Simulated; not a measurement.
System: N₂, charge 0, singlet. N2 (molecular nitrogen, SMILES N#N).
B3LYP-D3(BJ)/def2-TZVP minimum from the program:
```xyz
2

N      0.0000     0.0000    -0.5454
N      0.0000     0.0000     0.5454
```

Property: enthalpy of formation at 298 K (by atomisation, with harmonic B3LYP-D3(BJ) thermal terms and the atoms' measured values of the G2/97 table; no spin-orbit terms), in kJ/mol. UHF or UKS for unpaired electrons; spin-orbit terms are left out. CBS(X,Y): correlation extrapolated as X^-3, Hartree-Fock from the larger set (Q,5: extrapolated as (X+1)exp(-9√X)). A bracket is a step between two methods taken in the basis named. The functionals are non-relativistic, so their misses hold any scalar relativity. Double hybrids freeze cores in their MP2 part. 'core' is core correlation in cc-pwCVTZ, 'X2C' scalar relativity in cc-pVTZ-DK, both at CCSD(T).

Reference: 0.0 kJ/mol by definition, since N₂ gas is the standard state of nitrogen. The errors below therefore test the computed atomisation energy: a negative value means that N₂ is bound too strongly against its atoms.

Task: What does PBE/def2-TZVPD give here, and how do the other levels compare?

Result: PBE gives -62.0 kJ/mol, 62.0 kJ/mol below it. Errors of the others: B3LYP/def2-TZVPD -3.9; wB97M-V/def2-TZVPD -7.9; B2PLYP/def2-TZVPD -1.4; CCSD(T)/CBS(cc-pVQZ,cc-pV5Z) + core + X2C 3.2; CCSD(T)/CBS(cc-pVQZ,cc-pV5Z) + [CCSDT(Q) - CCSD(T)]/cc-pVQZ + [CCSDTQ - CCSDT(Q)]/cc-pVDZ + core + X2C 2.0 kJ/mol. Nearer than PBE: B3LYP/def2-TZVPD, wB97M-V/def2-TZVPD, B2PLYP/def2-TZVPD, CCSD(T)/CBS(cc-pVQZ,cc-pV5Z) + core + X2C, CCSD(T)/CBS(cc-pVQZ,cc-pV5Z) + [CCSDT(Q) - CCSD(T)]/cc-pVQZ + [CCSDTQ - CCSDT(Q)]/cc-pVDZ + core + X2C.
